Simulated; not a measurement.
A run for the program: FCI/6-31G on NaF, a point of a bond scan (R = 1.542 Å).

Input:
```yaml
crystal:
  periodic: [false, false, false]
  atoms:
    - {symbol: Na, position_ang: [-0.00000000, -0.00000000, -0.86715616]}
    - {symbol: F, position_ang: [0.00000000, 0.00000000, 0.67445479]}
basis:
  gaussian:
    orbitals: 6-31G
magnetization: {spin_polarized: false}
correlation: {method: fci, electrons: outside_noble_gas}
```

Program output:

```
WARN dft: RAYON_NUM_THREADS=1 ignored (pool sized by the plan → 1); use --threads N
Functional definition: HF
integrals: 0.00 GiB planned
382 factors; integrals over basis functions are off by at most 1.1e-7 eV
mean field: 0.05 GiB planned
mean field evaluation 1: about -7105.8867 eV, gradient 3.9e1 eV
mean field evaluation 2: about -7105.9129 eV, gradient 3.9e1 eV
mean field evaluation 4: about -7108.3089 eV, gradient 5.4e-1 eV
mean field evaluation 8: about -7108.3098 eV, gradient 1.9e-3 eV
mean field -7108.30979352 eV, -261.2255667266 hartree, gradient 2.3e-6 eV, S^2 0.000000; 0 other end points of the search recorded, 0 dependent functions left out
6 core orbitals not correlated
reference -7108.30979352 eV, -261.2255667266 hartree; 4, 4 occupied and 12, 12 virtual orbitals, 382 factors
configuration interaction: 0.29 GiB planned
state -7111.86108675 eV, -261.3560743456 hartree
Total energy: -7111.86108675 eV, -261.3560743456 hartree
```

Self-consistency was reached.

Cost: very roughly 7 core-seconds.
